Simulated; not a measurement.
Results of HSE06-D3(BJ) (PAW) for 1T (CdI2-type) ZrS₂.

What does this level give for the interlayer binding energy, layer repeat distance and gap between the layers?


- interlayer binding energy: 36.8 meV/Å²
- layer repeat distance: 5.643 Å
- gap between the layers: 2.754 Å

Computed values are for the static lattice.

Cost on a shared machine: roughly 30 core-minutes.
